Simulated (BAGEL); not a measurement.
# UHF/3-21G (density fitting with qzvpp-jkfit) run of Si2NH6 (SMILES N[SiH][SiH3])

What is the vertical ionisation energy of Si2NH6 at UHF/3-21G (density fitting with qzvpp-jkfit)? 

The calculation is run with BAGEL 1.2.2.

1 further run of the same task is left out (set aside as unsound or not needed). Runs told in other sessions of the task aren't counted.

### 1 The molecule

Si2NH6 has 9 atoms, charge 0, and is taken as a doublet. As SMILES, `N[SiH][SiH3]`. The coordinates come from a PBE0-D4/def2-TZVP relaxation. This is one conformer, not always the lowest.

Bond lengths: N1–Si2 1.725 Å, Si2–Si3 2.338 Å, N1–H4 1.007 Å, N1–H5 1.007 Å, Si2–H6 1.494 Å, Si3–H7 1.491 Å, Si3–H8 1.490 Å, Si3–H9 1.488 Å. Some angles: N1–Si2–Si3 110.8°, N1–Si2–H6 105.7°, Si3–Si2–H6 112.7°, Si2–N1–H4 121.0°, Si2–N1–H5 120.5°, Si2–Si3–H7 114.8°, Si2–Si3–H8 108.4°, Si2–Si3–H9 108.6°, H4–N1–H5 111.4°, H7–Si3–H8 107.8°.

### 2 The energy at UHF/3-21G (density fitting with qzvpp-jkfit)

calc.json

```json
{ "bagel": [

{
  "title": "molecule",
  "basis": "3-21g",
  "df_basis": "qzvpp-jkfit",
  "angstrom": true,
  "geometry": [
    { "atom": "N", "xyz": [   -0.800100,    0.840300,   -1.401300 ] },
    { "atom": "Si", "xyz": [   -0.412600,    0.902100,    0.278900 ] },
    { "atom": "Si", "xyz": [    0.627800,   -1.077000,    0.962500 ] },
    { "atom": "H", "xyz": [   -1.356700,    0.089900,   -1.777700 ] },
    { "atom": "H", "xyz": [   -0.920900,    1.689300,   -1.930000 ] },
    { "atom": "H", "xyz": [    0.461600,    2.102100,    0.448200 ] },
    { "atom": "H", "xyz": [    1.938500,   -1.353900,    0.307200 ] },
    { "atom": "H", "xyz": [   -0.282400,   -2.217000,    0.659800 ] },
    { "atom": "H", "xyz": [    0.833300,   -1.021900,    2.435300 ] }
  ]
},
{
  "title": "uhf",
  "nopen": 1
},
{
  "title": "print",
  "file": "orbitals.molden",
  "orbitals": true
}

]}
```

On the command line:

```bash
$ BAGEL_NUM_THREADS=1 BAGEL calc.json > calc.out
```

Output:

```text
* using 1 threads per process

  ===============================================================
  ===============================================================

  *** Geometry ***

  { "atom" : "N", "xyz" : [     -1.511970,      1.587937,     -2.648073 ] },
  { "atom" : "Si", "xyz" : [     -0.779701,      1.704722,      0.527045 ] },
  { "atom" : "Si", "xyz" : [      1.186370,     -2.035235,      1.818861 ] },
  { "atom" : "H", "xyz" : [     -2.563791,      0.169886,     -3.359366 ] },
  { "atom" : "H", "xyz" : [     -1.740249,      3.192314,     -3.647171 ] },
  { "atom" : "H", "xyz" : [      0.872298,      3.972393,      0.846975 ] },
  { "atom" : "H", "xyz" : [      3.663234,     -2.558500,      0.580524 ] },
  { "atom" : "H", "xyz" : [     -0.533659,     -4.189523,      1.246841 ] },
  { "atom" : "H", "xyz" : [      1.574709,     -1.931111,      4.602050 ] },

  Number of auxiliary basis functions:      441

  Since a DF basis is specified, we compute 2- and 3-index integrals:
    o Being stored without compression. Storage requirement is 0.008 GB

  Number of basis functions:       47
  Number of electrons      :       41

    * METHOD: MOLECULE                             0.12

  *** Open-shell HF ***

  === Nuclear Repulsion ===
   142.9431639326

      * DIIS with orbital gradients will be used.

  === UHF iteration (3-21g) ===
      0       -632.29687858          0.04535910           0.04
      1       -632.36810106          0.02450226           0.04
      2       -632.38562634          0.01514348           0.04
      3       -632.39397836          0.00092078           0.04
      4       -632.39425139          0.00027148           0.04
      5       -632.39430016          0.00008932           0.04
      6       -632.39430905          0.00002139           0.05
      7       -632.39431048          0.00000753           0.04
      8       -632.39431088          0.00000305           0.05
      9       -632.39431095          0.00000168           0.04
     10       -632.39431098          0.00000110           0.04
     11       -632.39431098          0.00000040           0.04
     12       -632.39431098          0.00000018           0.04
     13       -632.39431098          0.00000008           0.04
     14       -632.39431098          0.00000004           0.04
     15       -632.39431098          0.00000002           0.05
     16       -632.39431098          0.00000001           0.04
    * SCF iteration converged.

    * S^2 (UHF) is 0.7557

    * Permanent dipole moment:
           (    0.541433,    -0.224535,     0.409135) a.u.

    * METHOD: UHF                                  0.81

    * METHOD: PRINT                                0.00

  ===============================================================
```

Wall time 1.1 s (1 thread of Arm Neoverse V2, shared host).

### 3 The singlet cation at the same level

input.json

```json
{ "bagel" : [

{
  "title" : "molecule",
  "basis" : "3-21g",
  "df_basis" : "qzvpp-jkfit",
  "angstrom" : "true",
  "geometry" : [
    { "atom" : "N", "xyz" : [   -0.800100,    0.840300,   -1.401300 ] },
    { "atom" : "Si", "xyz" : [   -0.412600,    0.902100,    0.278900 ] },
    { "atom" : "Si", "xyz" : [    0.627800,   -1.077000,    0.962500 ] },
    { "atom" : "H", "xyz" : [   -1.356700,    0.089900,   -1.777700 ] },
    { "atom" : "H", "xyz" : [   -0.920900,    1.689300,   -1.930000 ] },
    { "atom" : "H", "xyz" : [    0.461600,    2.102100,    0.448200 ] },
    { "atom" : "H", "xyz" : [    1.938500,   -1.353900,    0.307200 ] },
    { "atom" : "H", "xyz" : [   -0.282400,   -2.217000,    0.659800 ] },
    { "atom" : "H", "xyz" : [    0.833300,   -1.021900,    2.435300 ] }
  ]
},
{ "title" : "hf", "charge" : 1 },
{ "title" : "print", "file" : "orbitals.molden", "orbitals" : "true" }

]}
```

On the command line:

```bash
$ BAGEL_NUM_THREADS=1 BAGEL input.json > input.out
```

Output:

```text
* using 1 threads per process

  ===============================================================
  ===============================================================

  *** Geometry ***

  { "atom" : "N", "xyz" : [     -1.511970,      1.587937,     -2.648073 ] },
  { "atom" : "Si", "xyz" : [     -0.779701,      1.704722,      0.527045 ] },
  { "atom" : "Si", "xyz" : [      1.186370,     -2.035235,      1.818861 ] },
  { "atom" : "H", "xyz" : [     -2.563791,      0.169886,     -3.359366 ] },
  { "atom" : "H", "xyz" : [     -1.740249,      3.192314,     -3.647171 ] },
  { "atom" : "H", "xyz" : [      0.872298,      3.972393,      0.846975 ] },
  { "atom" : "H", "xyz" : [      3.663234,     -2.558500,      0.580524 ] },
  { "atom" : "H", "xyz" : [     -0.533659,     -4.189523,      1.246841 ] },
  { "atom" : "H", "xyz" : [      1.574709,     -1.931111,      4.602050 ] },

  Number of auxiliary basis functions:      441

  Since a DF basis is specified, we compute 2- and 3-index integrals:
    o Being stored without compression. Storage requirement is 0.008 GB

  Number of basis functions:       47
  Number of electrons      :       41

    * METHOD: MOLECULE                             0.12

  *** RHF ***

  === Nuclear Repulsion ===
   142.9431639326

      * DIIS with orbital gradients will be used.

  === RHF iteration (3-21g) ===
      0       -632.03134516          0.02225518           0.02
      1       -632.10652154          0.01586334           0.02
      2       -632.14418516          0.00165584           0.02
      3       -632.14516580          0.00027471           0.02
      4       -632.14520856          0.00011516           0.02
      5       -632.14521695          0.00002955           0.02
      6       -632.14521759          0.00000996           0.02
      7       -632.14521767          0.00000202           0.02
      8       -632.14521767          0.00000105           0.02
      9       -632.14521767          0.00000030           0.02
     10       -632.14521767          0.00000010           0.02
     11       -632.14521767          0.00000003           0.02
     12       -632.14521767          0.00000001           0.02
    * SCF iteration converged.

    * Permanent dipole moment:
           (    0.976546,    -0.953236,     0.315870) a.u.

    * METHOD: HF                                   0.35

    * METHOD: PRINT                                0.00

  ===============================================================
```

Run time: 0.6 s. Hardware: 1 thread of Arm Neoverse V2, shared host.

### 4 What came out

At UHF/3-21G (density fitting with qzvpp-jkfit):

| quantity | value |
| --- | --- |
| doublet Si2NH6: total energy | -632.39431 Eh |
| doublet Si2NH6: dipole moment | 1.82 D |
| doublet Si2NH6: ⟨S²⟩ | 0.756 |
| singlet cation: total energy | -632.14522 Eh |
| singlet cation: HOMO energy | -16.98 eV |
| singlet cation: LUMO energy | -5.96 eV |
| singlet cation: HOMO–LUMO gap | 11.02 eV |
| vertical ionisation energy (to the singlet cation) | 6.778 eV |

In words: Removing an electron at fixed nuclei costs 6.78 eV (156 kcal/mol).
